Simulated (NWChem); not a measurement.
acetic acid (C₂H₄O₂); SMILES CC(=O)O

```xyz
8

C     -0.0163     1.4021     0.0000
C      0.1191    -0.1009     0.0000
O     -1.0962    -0.7073     0.0000
O      1.1563    -0.7245     0.0000
H      0.9746     1.8566     0.0000
H     -0.5775     1.7282    -0.8821
H     -0.5775     1.7282     0.8821
H     -0.9163    -1.6663     0.0000
```
Atoms are numbered in this order, from 1.

Program: NWChem. Pople sets run with spherical d functions. Geometry: optimised at B3LYP/6-31G* (spherical d). Level PBE0/6-31G*: single points from the atomic guess with DIIS by default; each run changes one setting, and all converged runs end within 0.3 mHa of each other. cgmin counts macro-iterations, each dearer than a DIIS step. NWChem's automatic level shift, which a small gap switches on, acted in some of these runs.

Question: Which setting needs the most SCF iterations, or fails (defaults; core-Hamiltonian guess; occupation smearing of 0.005 Ha; quadratically convergent solver (cgmin); DIIS on 3 Fock matrices)?

Answer: core-Hamiltonian guess, with 19 against 9 for the defaults.
```tsv
setting	SCF iterations
defaults	9
DIIS on 3 Fock matrices	9
core-Hamiltonian guess	19
quadratically convergent solver (cgmin)	5
occupation smearing of 0.005 Ha	9
```
